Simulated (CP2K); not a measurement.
# C2H2F2N (SMILES [H]/N=C/[C](F)F) at PM3

What is the vertical ionisation energy of C2H2F2N at PM3? 

The results are computed with CP2K 2026.2.

## 1. The system as given

The species is C2H2F2N (7 atoms), meant as a doublet with charge 0. SMILES: `[H]/N=C/[C](F)F`. The coordinates come from a GFN2-xTB relaxation. This is one conformer, not always the lowest.

Bond lengths: N1–C2 1.293 Å, C2–C3 1.385 Å, C3–F4 1.323 Å, C3–F5 1.313 Å, N1–H6 1.015 Å, C2–H7 1.096 Å. Angles: N1–C2–C3 120.7°, C2–C3–F4 122.8°, C2–C3–F5 126.3°, F4–C3–F5 110.9°, N1–C2–H7 125.8°, C3–C2–H7 113.5°, C2–N1–H6 114.1°.

## 2. The energy at PM3

The input, molecule.xyz:

```xyz
7

N     -0.416160     0.813060     1.114340
C     -0.426630     0.089510     0.042580
C      0.749900    -0.426170    -0.474670
F      0.785550    -1.171130    -1.567520
F      1.955290    -0.261720     0.020200
H     -1.332810     1.136330     1.405580
H     -1.315150    -0.179870    -0.540520
```

The input, job.inp:

```
&FORCE_EVAL
 METHOD QUICKSTEP
 &DFT
  CHARGE 0
  MULTIPLICITY 2
  UKS T
  &QS
   METHOD PM3
   EPS_DEFAULT 1.0E-10
   &SE
    &COULOMB
     CUTOFF [angstrom] 50
     RC_RANGE [angstrom] 0
    &END COULOMB
    &EXCHANGE
     CUTOFF [angstrom] 50
     RC_RANGE [angstrom] 0
    &END EXCHANGE
   &END SE
  &END QS
  &POISSON
   PERIODIC NONE
   POISSON_SOLVER ANALYTIC
  &END POISSON
  &SCF
   SCF_GUESS ATOMIC
   EPS_SCF 1.0E-07
   MAX_SCF 80
   ADDED_MOS 8
   &DIAGONALIZATION
    ALGORITHM STANDARD
   &END DIAGONALIZATION
   &MIXING
    METHOD DIRECT_P_MIXING
    ALPHA 0.4
   &END MIXING
  &END SCF
  &PRINT
   &MOMENTS
    PERIODIC F
    REFERENCE COM
    MAX_MOMENT 1
   &END MOMENTS
   &MO ON
    ENERGIES T
    OCCUPATION_NUMBERS T
    NDIGITS 6
    &EACH
     QS_SCF 0
    &END EACH
    ADD_LAST NUMERIC
   &END MO
   &HIRSHFELD OFF
   &END HIRSHFELD
  &END PRINT
 &END DFT
 &SUBSYS
  &CELL
   ABC [angstrom] 13.3 12.3 13
   PERIODIC NONE
  &END CELL
  &TOPOLOGY
   COORD_FILE_NAME molecule.xyz
   COORD_FILE_FORMAT XYZ
   &CENTER_COORDINATES
   &END CENTER_COORDINATES
  &END TOPOLOGY
 &END SUBSYS
&END FORCE_EVAL

&GLOBAL
 PROJECT_NAME job
 RUN_TYPE ENERGY
 PRINT_LEVEL MEDIUM
&END GLOBAL
```

On the command line:

```console
$ OMP_NUM_THREADS=1 cp2k.psmp -i job.inp > job.out 2>&1
```

Log (excerpt; [...] marks lines left out):

```text
CP2K| version string:                                       CP2K version 2026.2
[...]
 GLOBAL| Method name                                                        CP2K
[...]
 GLOBAL| Run type                                                         ENERGY
[...]
 *** WARNING in qs_environment.F:2210 :: More added MOs requested than     ***
 *** available. The full set of unoccupied MOs will be used. Use           ***
 *** 'ADDED_MOS -1' to always use all available MOs and to get rid of this ***
[...]
                             - Atoms:                                          7
[...]
                             - Spherical basis functions:                     22
[...]
 Number of electrons:                                                         15
[...]
     1 P_Mix/Diag. 0.40E+00    0.0     0.41639728       -42.6142998783 -4.26E+01
[...]
    26 DIIS/Diag.  0.47E-07    0.0     0.00000006       -48.1259920665 -3.91E-13
  *** SCF run converged in    26 steps ***
  Core-core repulsion energy [eV]:                           2033.14023879439560
  Core Hamiltonian energy [eV]:                             -2190.81810444893881
  Two-electron integral energy [eV]:                        -2303.79395588712805
  Electronic energy [eV]:                                   -3342.71508239250306
  Total energy [eV]:                                        -1309.57484359810769
  Atomic reference energy [eV]:                              1307.13272375199722
  Heat of formation [kcal/mol]:                               -56.31662598441270
[...]
 SE_DIPOLE| Moment [Debye]          2.53242703      -0.10356849       0.37011157
 SE_DIPOLE| Derivative [a.u.]       0.00000000       0.00000000       0.00000000
 ENERGY| Total FORCE_EVAL ( QS ) energy [hartree]            -48.125992066462999
[...]
```

Wall time 0.51 s (1 thread of Arm Neoverse N1, shared host); peak memory 0.14 GiB.

## 3. The singlet cation, same level

molecule.xyz is that of step 2.

The input, calc.inp:

```
&FORCE_EVAL
  METHOD QS
  &DFT
    CHARGE 1
    &QS
      METHOD PM3
      EPS_DEFAULT 1.0E-10
      &SE
        &COULOMB
          CUTOFF [angstrom] 50
          RC_RANGE [angstrom] 0
        &END COULOMB
        &EXCHANGE
          CUTOFF [angstrom] 50
          RC_RANGE [angstrom] 0
        &END EXCHANGE
      &END SE
    &END QS
    &POISSON
      PERIODIC NONE
      POISSON_SOLVER ANALYTIC
    &END POISSON
    ! SCF settings
    &SCF
      SCF_GUESS ATOMIC
      EPS_SCF 1.0E-07
      MAX_SCF 80
      ADDED_MOS 8
      &DIAGONALIZATION
        ALGORITHM STANDARD
      &END DIAGONALIZATION
      &MIXING
        METHOD DIRECT_P_MIXING
        ALPHA 0.4
      &END MIXING
    &END SCF
    &PRINT
      &MOMENTS
        PERIODIC F
        REFERENCE COM
        MAX_MOMENT 1
      &END MOMENTS
      &MO ON
        ENERGIES T
        OCCUPATION_NUMBERS T
        NDIGITS 6
        &EACH
          QS_SCF 0
        &END EACH
        ADD_LAST NUMERIC
      &END MO
      &HIRSHFELD OFF
      &END HIRSHFELD
    &END PRINT
  &END DFT
  &SUBSYS
    ! vacuum box
    &CELL
      ABC 13.3 12.3 13
      PERIODIC NONE
    &END CELL
    &TOPOLOGY
      COORD_FILE_NAME molecule.xyz
      COORD_FILE_FORMAT XYZ
      &CENTER_COORDINATES
      &END CENTER_COORDINATES
    &END TOPOLOGY
  &END SUBSYS
&END FORCE_EVAL

&GLOBAL
  PROJECT calc
  RUN_TYPE ENERGY
  PRINT_LEVEL MEDIUM
&END GLOBAL
```

On the command line:

```console
$ OMP_NUM_THREADS=1 cp2k.psmp -i calc.inp -o calc.out
```

Log (excerpt; [...] marks lines left out):

```text
CP2K| version string:                                       CP2K version 2026.2
[...]
 GLOBAL| Method name                                                        CP2K
[...]
 GLOBAL| Run type                                                         ENERGY
[...]
                             - Atoms:                                          7
[...]
                             - Spherical basis functions:                     22
[...]
 Number of electrons:                                                         28
[...]
     1 P_Mix/Diag. 0.40E+00    0.0     0.75730269       -42.0803876475 -4.21E+01
[...]
    20 DIIS/Diag.  0.39E-07    0.0     0.00000009       -47.7841713547 -9.24E-14
  *** SCF run converged in    20 steps ***
  Core-core repulsion energy [eV]:                           2033.14023879439560
  Core Hamiltonian energy [eV]:                             -2144.32491416984249
  Two-electron integral energy [eV]:                        -2378.17750724857979
  Electronic energy [eV]:                                   -3333.41366779413192
  Total energy [eV]:                                        -1300.27342899973655
  Atomic reference energy [eV]:                              1307.13272375199722
  Heat of formation [kcal/mol]:                               158.17910726010228
[...]
 SE_DIPOLE| Moment [Debye]          3.45530867      -1.08939253      -0.89336382
 SE_DIPOLE| Derivative [a.u.]       0.00000000       0.00000000       0.00000000
 ENERGY| Total FORCE_EVAL ( QS ) energy [hartree]            -47.784171354682847
[...]
```

Run time: 0.47 s. Hardware: 1 thread of Arm Neoverse N1, shared host; peak memory 0.14 GiB.

## 4. Outcome

At PM3:

```
                                           quantity           value
                      doublet C2H2F2N: total energy    -48.12599 Eh
                     doublet C2H2F2N: dipole moment          2.56 D
doublet C2H2F2N: HOMO energy (highest over α and β)        -9.69 eV
 doublet C2H2F2N: LUMO energy (lowest over α and β)        -0.82 eV
                 doublet C2H2F2N: heat of formation  -56.3 kcal/mol
                       singlet cation: total energy    -47.78417 Eh
                        singlet cation: HOMO energy       -17.26 eV
                        singlet cation: LUMO energy        -8.89 eV
                      singlet cation: HOMO–LUMO gap         8.37 eV
                  singlet cation: heat of formation  158.2 kcal/mol
 vertical ionisation energy (to the singlet cation)        9.301 eV
```

Removing an electron at fixed nuclei costs 9.30 eV (214 kcal/mol). Only the singlet of the ionised species was computed; a triplet could lie lower.
